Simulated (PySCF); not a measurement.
These 5 structures share the formula C3H5ClO. Level of theory: PySCF, PBE0-D3(BJ)/def2-SVP geometry optimisation, gas phase. Energies are electronic, without zero-point or thermal terms, for one conformer each. No frequencies were run at this level. Point groups hold within 0.08 Å.

Question: Rank from lowest to highest electronic energy at this level (kJ/mol).
A. `[O:1]=[CH:2][CH2:3][CH2:4][Cl:5]` with O1–C2–C3–C4 0°, C2–C3–C4–Cl5 180°
B. `[CH2:1]=[C:2]([Cl:3])[O:4][CH3:5]` with C1–C2–O4–C5 133°
C. `[CH3:1][O:2]/[CH:3]=[CH:4]/[Cl:5]` with C1–O2–C3–C4 0°
D. `[Cl:1][CH2:2][C@@H:3]1[CH2:4][O:5]1` with Cl1–C2–C3–C4 -92° (alpha-epichlorohydrin)
E. `[CH3:1][CH2:2][C:3](=[O:4])[Cl:5]` with C1–C2–C3–O4 0°

Answer: E (0.0), A (65.0), B (144.4), C (150.8), D (155.5).

As drawn, the lowest has a C=O bond, which the highest lacks; the highest has a three-membered ring, which the lowest lacks. Neighbours about 10 kJ/mol apart or less (C=C(Cl)OC and CO/C=C/Cl; CO/C=C/Cl and ClC[C@@H]1CO1) can change places with a better method, another conformer or zero-point energy.

| SMILES | E (Eh) | E rel (kJ/mol) | dipole (D) | point group | A, B, C (MHz) |
| --- | --- | --- | --- | --- | --- |
| CCC(=O)Cl | -652.11216 | 0.0 | 2.74 | Cs | 8867, 2387, 1926 |
| O=CCCCl | -652.08739 | 65.0 | 1.85 | Cs | 16518, 1639, 1519 |
| C=C(Cl)OC | -652.05717 | 144.4 | 1.43 | C1 | 5354, 3700, 2305 |
| CO/C=C/Cl | -652.05471 | 150.8 | 2.18 | Cs | 17843, 1676, 1548 |
| ClC[C@@H]1CO1 | -652.05295 | 155.5 | 0.48 | C1 | 13238, 2038, 1896 |

How do the relative energies change in single points at PBE0/pcSseg-1 (no added dispersion term) on the same geometries?

```json
{"SMILES": "CCC(=O)Cl", "PBE0-D3(BJ)/def2-SVP (kJ/mol)": "0.0", "PBE0/pcSseg-1 (kJ/mol)": "0.0", "shift": "0.0"}
{"SMILES": "O=CCCCl", "PBE0-D3(BJ)/def2-SVP (kJ/mol)": "65.0", "PBE0/pcSseg-1 (kJ/mol)": "60.9", "shift": "-4.1"}
{"SMILES": "C=C(Cl)OC", "PBE0-D3(BJ)/def2-SVP (kJ/mol)": "144.4", "PBE0/pcSseg-1 (kJ/mol)": "146.9", "shift": "+2.5"}
{"SMILES": "CO/C=C/Cl", "PBE0-D3(BJ)/def2-SVP (kJ/mol)": "150.8", "PBE0/pcSseg-1 (kJ/mol)": "150.8", "shift": "0.0"}
{"SMILES": "ClC[C@@H]1CO1", "PBE0-D3(BJ)/def2-SVP (kJ/mol)": "155.5", "PBE0/pcSseg-1 (kJ/mol)": "150.8", "shift": "-4.7"}
```

Each column counts from its own lowest isomer. The order is unchanged; the largest shift is 4.7 kJ/mol.

Wall times with 10 atoms in the input: PBE0/pcSseg-1 NMR shielding (5 runs), 8.6 to 17 s each; PBE0-D3(BJ)/def2-SVP geometry optimisation (5 runs), 16 to 48 s each. They ran on one thread of various Arm Neoverse and Intel Xeon processors (where recorded). Each time covers all that its run computed. Some hosts were shared with other jobs, which can slow a run.
